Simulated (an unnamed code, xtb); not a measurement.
Molecule: triplet silylene, SiH2 (charge 0, triplet). SMILES: [SiH2]

Atoms: Si1, H2, H3. Bonds: Si1-H2, Si1-H3.

Optimised bond lengths (Å) and angles (degrees) at several levels: GFN1-xTB with xtb; PBE/def2-TZVP with the unnamed code; r2SCAN/def2-TZVP with the unnamed code; B3LYP-D3(BJ)/def2-TZVP with the unnamed code; PBE0/def2-TZVP with the unnamed code; wB97X-V/def2-TZVP with the unnamed code; MP2/def2-TZVP with the unnamed code.

```csv
coordinate,GFN1-xTB,PBE/def2-TZVP,r2SCAN/def2-TZVP,B3LYP-D3(BJ)/def2-TZVP,PBE0/def2-TZVP,wB97X-V/def2-TZVP,MP2/def2-TZVP
Si1-H2,1.476,1.497,[?],1.485,1.486,1.485,1.475
H2-Si1-H3,110.8,118.8,[?],118.5,118.7,118.2,118.4
```

**Question.** Fill in the missing entries.

**Answer.** 
- Si1-H2, r2SCAN/def2-TZVP: 1.484
- H2-Si1-H3, r2SCAN/def2-TZVP: 118.7
